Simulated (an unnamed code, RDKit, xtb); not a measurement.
Species: thiooxirane, C$_{2}$H$_{4}$S, charge 0, multiplicity 1. SMILES: C1CS1

Atoms: C1, S2, C3, H4, H5, H6, H7. Bonds: C1-S2, C1-C3, C1-H4, C1-H5, S2-C3, C3-H6, C3-H7.

Optimised bond lengths (Å) and angles (degrees) at several levels: GFN-FF with xtb; MMFF94 with RDKit; UFF with RDKit; HF/def2-TZVP with the unnamed code; PBE/def2-TZVP with the unnamed code; PBE0/def2-TZVP with the unnamed code; wB97X-V/def2-TZVP with the unnamed code.

| coordinate | GFN-FF | MMFF94 | UFF | HF/def2-TZVP | PBE/def2-TZVP | PBE0/def2-TZVP | wB97X-V/def2-TZVP |
|---|---|---|---|---|---|---|---|
| C1-S2 | 1.765 | 1.725 | 1.841 | 1.804 | 1.820 | 1.802 | 1.799 |
| C1-C3 | 1.492 | 1.496 | 1.461 | 1.474 | 1.487 | 1.478 | 1.485 |
| C1-H4 | 1.090 | 1.083 | 1.110 | 1.073 | 1.092 | 1.084 | 1.085 |
| S2-C3 | 1.765 | 1.725 | 1.841 | 1.804 | 1.820 | 1.802 | 1.799 |
| S2-C1-C3 | 65.0 | 64.3 | 66.6 | 65.9 | 65.9 | 65.8 | 65.6 |
| S2-C1-H4 | 117.0 | 115.7 | 113.5 | 115.4 | 115.3 | 115.4 | 115.6 |
